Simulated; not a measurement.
Molecule: C$_{5}$H$_{7}$Si (charge 0, doublet). SMILES: [SiH3]C1=CCC=[C]1
Geometry: optimised at B3LYP-D3(BJ)/def2-TZVP.

Wanted: enthalpy of formation at 298 K, in kcal/mol. Terms: no dispersion term unless named; 6-311+G** with 5d, 6d on Na to Ar; UHF or UKS for open shells; no spin-orbit coupling; non-relativistic. First-principles rows: single points at B3LYP-D3(BJ) geometries, with unscaled harmonic terms from B3LYP/6-31G* at its own minima, enthalpies of formation by atomisation with measured atoms.

```json
[
 {"species": "[SiH3]C1=CCC=[C]1", "coefficient": "+1", "E at B3LYP/6-311+G**, Eh": "-484.18590", "E at wB97M-V/def2-TZVPD, Eh": "-484.06920", "H(298 K) - E, kcal/mol": "64.51"},
 {"species": "C atom", "coefficient": "-5", "E at B3LYP/6-311+G**, Eh": "-37.85727", "E at wB97M-V/def2-TZVPD, Eh": "-37.84643", "H(298 K) - E, kcal/mol": "-"},
 {"species": "H atom", "coefficient": "-7", "E at B3LYP/6-311+G**, Eh": "-0.50216", "E at wB97M-V/def2-TZVPD, Eh": "-0.49411", "H(298 K) - E, kcal/mol": "-"},
 {"species": "Si atom", "coefficient": "-1", "E at B3LYP/6-311+G**, Eh": "-289.39468", "E at wB97M-V/def2-TZVPD, Eh": "-289.35271", "H(298 K) - E, kcal/mol": "-"}
]
```

The atoms take no thermal term, since their enthalpies of formation at 0 K are used: the result is the sum of coefficient times E, plus the molecule's thermal term, plus number times (enthalpy of formation minus H(298) - H(0)) over the atoms. Measured values of the atoms (G2/97 table in ASE), kcal/mol:

```csv
atom,number,enthalpy of formation of the gas at 0 K,H(298) - H(0) of the element's standard state
C,5,169.98,0.25
H,7,51.63,1.01
Si,1,106.60,0.76
```

 1 Eh = 627.5095 kcal/mol.

Work the quantity out at each level.


- B3LYP/6-311+G**: the sum of coefficient times E is -1.98975 Eh, or -1248.59 kcal/mol; the thermal terms add 64.51; the atoms' measured terms add 1308.83. Result: 124.8 kcal/mol.
- wB97M-V/def2-TZVPD: the sum of coefficient times E is -2.02557 Eh, or -1271.06 kcal/mol; the thermal terms add 64.51; the atoms' measured terms add 1308.83. Result: 102.3 kcal/mol.
